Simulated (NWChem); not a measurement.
A series in which one site is exchanged, each optimised at PBE0/def2-SVP with NWChem, gas phase unless a solvent is named. This build's default masses of Se (78.918 u) and Br (79.917 u) are each other's, which moves their modes by up to 0.6 %.

A: C=C(C)F (C3H5F; site = F)
B: C=C(C)Br (C3H5Br; site = Br)
C: C=C(C)Cl (C3H5Cl; site = Cl)
D: C=CC (C3H6; site = H)

Values for A:

| Item | Result |
|---|---|
| orbital gap (eV), PBE0/def2-SVP | 7.89 |
| highest harmonic frequency (cm⁻¹), PBE0/def2-SVP | 3310 |
| SMD solvation free energy in water, PBE0/def2-SVP (kcal/mol) | 0.8 |
| SMD solvation free energy in n-hexane, PBE0/def2-SVP (kcal/mol) | -2.0 |

Q: How do these values change for the other members?

A: 
```json
[
 {"change from A": "orbital gap (eV), PBE0/def2-SVP", "B": "-0.70", "C": "-0.52", "D": "+0.04"},
 {"change from A": "highest harmonic frequency (cm⁻¹), PBE0/def2-SVP", "B": "-24", "C": "-18", "D": "-51"},
 {"change from A": "SMD solvation free energy in water, PBE0/def2-SVP (kcal/mol)", "B": "-0.8", "C": "-0.3", "D": "+0.5"},
 {"change from A": "SMD solvation free energy in n-hexane, PBE0/def2-SVP (kcal/mol)", "B": "-1.6", "C": "-0.9", "D": "-0.1"}
]
```
